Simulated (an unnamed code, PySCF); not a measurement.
H2O2 (SMILES OO): values from several kinds of calculation

```json
[
 {"quantity": "highest occupied level", "value": "-9.25 eV", "level": "CAM-B3LYP/def2-TZVPD, PySCF", "conditions": "[1]"},
 {"quantity": "highest occupied level", "value": "-6.46 eV", "level": "PBE/def2-TZVPD, PySCF", "conditions": "[2]"},
 {"quantity": "highest occupied level", "value": "-5.73 eV", "level": "PBE/def2-TZVPD, PySCF", "conditions": "[1]"},
 {"quantity": "highest occupied level", "value": "-7.62 eV", "level": "PBE0/def2-TZVPD, PySCF", "conditions": "[1]"},
 {"quantity": "highest occupied level", "value": "-8.35 eV", "level": "PBE0/def2-TZVPD, PySCF", "conditions": "[2]"},
 {"quantity": "orbital gap", "value": "9.88 eV", "level": "CAM-B3LYP/def2-TZVPD, PySCF", "conditions": "[1]"},
 {"quantity": "orbital gap", "value": "4.88 eV", "level": "PBE/def2-TZVPD, PySCF", "conditions": "[2]"},
 {"quantity": "orbital gap", "value": "4.24 eV", "level": "PBE/def2-TZVPD, PySCF", "conditions": "[1]"},
 {"quantity": "orbital gap", "value": "8.13 eV", "level": "PBE0/def2-TZVPD, PySCF", "conditions": "[2]"},
 {"quantity": "orbital gap", "value": "7.47 eV", "level": "PBE0/def2-TZVPD, PySCF", "conditions": "[1]"},
 {"quantity": "adiabatic ionisation energy", "value": "10.66 eV", "level": "CCSD(T)/CBS(cc-pVQZ,cc-pV5Z) + [CCSDT(Q) - CCSD(T)]/cc-pVTZ + core + X2C, the unnamed code", "conditions": "[3]"},
 {"quantity": "adiabatic ionisation energy", "value": "10.66 eV", "level": "CCSD(T)/CBS(cc-pVQZ,cc-pV5Z) + [CCSDT(Q) - CCSD(T)]/cc-pVTZ + core + X2C, the unnamed code", "conditions": "[4]"},
 {"quantity": "adiabatic ionisation energy", "value": "10.65 eV", "level": "CCSD(T)/CBS(cc-pVQZ,cc-pV5Z) + [CCSDT(Q) - CCSD(T)]/cc-pVTZ + core + X2C, the unnamed code", "conditions": "[5]"},
 {"quantity": "atomisation energy", "value": "269.2 kcal/mol", "level": "CCSD(T)/CBS(cc-pVQZ,cc-pV5Z) + [CCSDT(Q) - CCSD(T)]/cc-pVTZ + [CCSDTQ - CCSDT(Q)]/cc-pVDZ + core + X2C, the unnamed code", "conditions": "[6]"}
]
```

[1] gas phase, geometry B3LYP-D3(BJ)/def2-TZVP, held planar trans (C2h), which is a saddle point for rotation about the O–O bond and not the equilibrium shape. [2] gas phase, geometry PBE-D3(BJ)/def2-TZVP, skewed (C2), as in the equilibrium shape. [3] 0 K, harmonic B3LYP-D3(BJ) zero-point energies. No spin-orbit coupling. [4] 0 K, zero-point energies from PySCF's Hessians at B3LYP-D3(BJ)/def2-TZVP. No spin-orbit coupling. [5] electronic. No spin-orbit coupling. [6] electronic, to ground-state atoms. No spin-orbit coupling.

Read each number with its level of theory.

The unnamed code is a program for electronic structure.
